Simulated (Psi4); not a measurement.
# CH5BN (SMILES B[N]C): UHF/3-21G

What is the vertical ionisation energy of CH5BN at UHF/3-21G? 

Program for the calculation: Psi4 1.11.

### 1 The structure to begin with

The species is CH5BN (8 atoms), meant as a doublet with charge 0. SMILES: `B[N]C`. The coordinates come from a PBE0-D4/def2-TZVP relaxation.

Bond lengths: B1–N2 1.332 Å, N2–C3 1.390 Å, B1–H4 1.210 Å, B1–H5 1.203 Å, C3–H6 1.096 Å, C3–H7 1.096 Å, C3–H8 1.102 Å. Angles: B1–N2–C3 164.6°, N2–B1–H4 118.7°, N2–B1–H5 121.1°, N2–C3–H6 112.2°, N2–C3–H7 112.2°, N2–C3–H8 109.0°, H4–B1–H5 120.3°, H6–C3–H7 109.2°, H6–C3–H8 107.0°, H7–C3–H8 107.0°.

### 2 The energy at UHF/3-21G

The input, ch5bn.inp:

```
memory 2.2 GB

molecule {
  0 2
  B     -0.373900     1.096100    -0.965000
  N      0.058500     0.275600    -0.008700
  C      0.339600    -0.835900     0.776800
  H     -1.007800     0.632300    -1.885400
  H     -0.143000     2.276400    -0.921600
  H     -0.096400    -0.755000     1.778600
  H      1.416200    -1.018200     0.865300
  H     -0.101000    -1.728600     0.304400
  symmetry c1
}

set basis 3-21G
set reference uhf
set puream true
set e_convergence 1e-09
set d_convergence 1e-08
set scf_type pk
set maxiter 100

result, w = energy("hf", return_wfn=True)
```

Launch:

```sh
psi4 ch5bn.inp ch5bn.out -n 1
```

ch5bn.out:

```text
[...]
  Running in c1 symmetry.
[...]
  Nuclear repulsion =   63.858645311702894
[...]
  Multiplicity = 2
[...]
  Nalpha       = 12
  Nbeta        = 11
[...]
    Number of basis functions: 37
[...]
   @UHF iter   1:  -119.13549275656544   -9.08196e-01   6.92511e-03 ADIIS/DIIS
[...]
   @UHF iter  16:  -119.21136881730689   -9.52127e-13   5.76613e-09 DIIS
[...]
   @S^2 Observed:                7.829953580E-01
[...]
    Orbital Energies [Eh]
    ---------------------
    Alpha Occupied:
       1A    -15.520694     2A    -11.223996     3A     -7.544138
       4A     -1.230885     5A     -0.945910     6A     -0.710734
       7A     -0.664217     8A     -0.632651     9A     -0.571793
      10A     -0.528895    11A     -0.434424    12A     -0.396629
    Alpha Virtual:
      13A      0.175425    14A      0.268003    15A      0.319042
      16A      0.341747    17A      0.343365    18A      0.363770
      19A      0.427390    20A      0.461329    21A      0.616739
      22A      0.693759    23A      0.742967    24A      0.824852
      25A      0.964029    26A      0.987059    27A      1.235106
[...]
  @UHF Final Energy:  -119.21136881730689
   => Energetics <=
    Nuclear Repulsion Energy =             63.8586453117028938
    One-Electron Energy =                -286.1151511284334674
    Two-Electron Energy =                 103.0451369994236757
    Total Energy =                       -119.2113688173068908
  UHF NO Occupations:
  HONO-2 :   10  A 1.9969623
  HONO-1 :   11  A 1.9909377
  HONO-0 :   12  A 1.0000000
  LUNO+0 :   13  A 0.0090623
  LUNO+1 :   14  A 0.0030377
[...]
 Multipole Moments:
 ------------------------------------------------------------------------------------
     Multipole            Electronic (a.u.)      Nuclear  (a.u.)        Total (a.u.)
 ------------------------------------------------------------------------------------
 L = 1.  Multiply by 2.5417464519 to convert [e a0] to [Debye]
 Dipole X            :         -0.1285203            0.3450458            0.2165255
 Dipole Y            :          1.3271916           -2.0721516           -0.7449599
 Dipole Z            :         -0.5932587            1.1664878            0.5732291
 Magnitude           :                                                    0.9645933
[...]
```

Wall time 2 s (1 thread of Intel Xeon Platinum 8375C at 2.90GHz (Ice Lake), shared host); peak memory 0.18 GiB.

### 3 The singlet cation: energy and gradient at HF/3-21G

The input, job.py:

```python
import psi4

psi4.set_memory(2200000000)
psi4.set_num_threads(1)
psi4.core.set_output_file('psi4.out', False)

geom = psi4.geometry("""
1 1
B     -0.70656860     2.07132881    -1.82358571
N      0.11054898     0.52080852    -0.01644062
C      0.64175099    -1.57962207     1.46793925
H     -1.90446599     1.19487383    -3.56288964
H     -0.27023084     4.30177255    -1.74157160
H     -0.18216960    -1.42674322     3.36106689
H      2.67623014    -1.92411914     1.63518002
H     -0.19086234    -3.26658058     0.57523263
units bohr
symmetry c1
no_reorient
no_com
""")

psi4.set_options({
    'basis': '3-21G',
    'reference': 'rhf',
    'puream': True,
    'e_convergence': 1e-09,
    'd_convergence': 1e-08,
    'scf_type': 'pk',
})

result, w = psi4.gradient('hf', return_wfn=True)
psi4.oeprop(w, 'DIPOLE', 'WIBERG_LOWDIN_INDICES', 'LOWDIN_CHARGES', title='HF')
print('gradient / Eh bohr^-1')
print(result.np.round(6))
print(f'energy = {w.energy():.10f} Eh')
for k, v in sorted(psi4.core.scalar_variables().items()):
    print(f'{k:45s} {v:18.10f}')
```

Launch:

```sh
python job.py
```

psi4.out:

```text
[...]
  Running in c1 symmetry.
[...]
  Nuclear repulsion =   63.858645296289914
[...]
  Multiplicity = 1
[...]
  Nalpha       = 11
  Nbeta        = 11
[...]
    Number of basis functions: 37
[...]
   @RHF iter   1:  -118.80858819771679   -5.81291e-01   5.54408e-03 DIIS/ADIIS
[...]
   @RHF iter  15:  -118.86379290636214   -3.59535e-12   2.95314e-09 DIIS
[...]
    Orbital Energies [Eh]
    ---------------------
    Doubly Occupied:
       1A    -15.897805     2A    -11.470157     3A     -7.834479
       4A     -1.493985     5A     -1.217592     6A     -0.975740
       7A     -0.892647     8A     -0.858393     9A     -0.829179
      10A     -0.748322    11A     -0.713678
[...]
  @RHF Final Energy:  -118.86379290636214
   => Energetics <=
    Nuclear Repulsion Energy =             63.8586452962899145
    One-Electron Energy =                -279.5809198915610523
    Two-Electron Energy =                  96.8584816889089950
    Total Energy =                       -118.8637929063621357
[...]
  -Total Gradient:
     Atom            X                  Y                   Z
    ------   -----------------  -----------------  -----------------
       1       -0.000718027692    -0.039347579399     0.010154529816
       2        0.021025554414     0.033124308911     0.025369285475
       3       -0.030124265728     0.000461305450    -0.050017687428
       4       -0.005443917152     0.003631101509    -0.010125655422
       5        0.001284695114     0.007919169154    -0.000131238950
       6        0.002442977846     0.001169815269     0.009303464122
       7        0.007275745007     0.000299549590     0.006365954983
       8        0.004257238191    -0.007257670485     0.009081347405
[...]
 Multipole Moments:
 ------------------------------------------------------------------------------------
     Multipole            Electronic (a.u.)      Nuclear  (a.u.)        Total (a.u.)
 ------------------------------------------------------------------------------------
 L = 1.  Multiply by 2.5417464519 to convert [e a0] to [Debye]
 Dipole X            :         -1.2495281            1.2200072           -0.0295209
 Dipole Y            :         -3.4536497            3.4037747           -0.0498750
 Dipole Z            :          0.0703980           -0.1583591           -0.0879611
 Magnitude           :                                                    0.1053383
[...]
```

The script printed:

```text
gradient / Eh bohr^-1
[[-0.000718 -0.039348  0.010155]
 [ 0.021026  0.033124  0.025369]
 [-0.030124  0.000461 -0.050018]
 [-0.005444  0.003631 -0.010126]
 [ 0.001285  0.007919 -0.000131]
 [ 0.002443  0.00117   0.009303]
 [ 0.007276  0.0003    0.006366]
 [ 0.004257 -0.007258  0.009081]]
energy = -118.8637929064 Eh
CURRENT ENERGY                                   -118.8637929064
CURRENT REFERENCE ENERGY                         -118.8637929064
DD SOLVATION ENERGY                                 0.0000000000
HF KINETIC ENERGY                                 118.4411088538
HF POTENTIAL ENERGY                              -237.3049017601
HF TOTAL ENERGY                                  -118.8637929064
HF VIRIAL RATIO                                     2.0035687276
NUCLEAR REPULSION ENERGY                           63.8586452963
ONE-ELECTRON ENERGY                              -279.5809198916
PCM POLARIZATION ENERGY                             0.0000000000
PE ENERGY                                           0.0000000000
SCF ITERATION ENERGY                             -118.8637929064
SCF ITERATIONS                                     15.0000000000
SCF TOTAL ENERGY                                 -118.8637929064
TWO-ELECTRON ENERGY                                96.8584816889
```

Run time: 2.3 s. Hardware: 1 thread of Intel Xeon Platinum 8375C at 2.90GHz (Ice Lake), shared host; peak memory 0.18 GiB.

### 4 Outcome

Level: UHF/3-21G.

```
                                          quantity          value
                       doublet CH5BN: total energy  -119.21137 Eh
                      doublet CH5BN: dipole moment         2.45 D
 doublet CH5BN: HOMO energy (highest over α and β)      -10.40 eV
  doublet CH5BN: LUMO energy (lowest over α and β)        3.03 eV
                               doublet CH5BN: ⟨S²⟩          0.783
                      singlet cation: total energy  -118.86379 Eh
                       singlet cation: HOMO energy      -19.42 eV
                       singlet cation: LUMO energy       -7.47 eV
                     singlet cation: HOMO–LUMO gap       11.95 eV
          singlet cation: largest force on an atom     3.003 eV/Å
vertical ionisation energy (to the singlet cation)       9.458 eV
```

In words: Removing an electron at fixed nuclei costs 9.46 eV (218 kcal/mol). With no_com the log's rotational constants are taken about the origin, not the centre of mass, so they aren't the molecule's.
